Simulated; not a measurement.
Basis-set extrapolation for C₃H₂O₂ (PBE0-D4/def2-TZVP geometry, frozen core). Multiplicity 1, RHF reference.

|  | def2-TZVPP | def2-QZVPP |
| --- | --- | --- |
| HF | -264.567029 | -264.578442 |
| MP2 correlation | -0.908552 | -0.974389 |
| CCSD(T) correlation | -0.958717 | not run |

Energies in hartree. Use E(X) = E(∞) + A·exp(−7.88·√X) for Hartree–Fock and E(X) = E(∞) + B·X^(−2.97) for correlation, with X = 3 and 4, and add CCSD(T) minus MP2 of the smaller set to the MP2 limit.

Task: What is the CCSD(T) energy at the basis-set limit?

Result: HF limit: -264.578442 + (-0.011413) × 0.13774 = -264.58001. MP2 limit: -0.974389 + (-0.065837) × 0.74074 = -1.02316. Higher-order term: -0.958717 − (-0.908552) = -0.05017. Total: -265.65334 hartree, 335.0 kJ/mol below CCSD(T)/def2-TZVPP.

Wall times of runs on this molecule (7 atoms): PBE0-D4/def2-TZVPP single point, 2.4 s; PBE0-D4/def2-TZVP vibrational analysis, 85 s. They ran on 2 threads of Arm Neoverse V1. The hosts were shared, so the times are rough. The program was a development build.
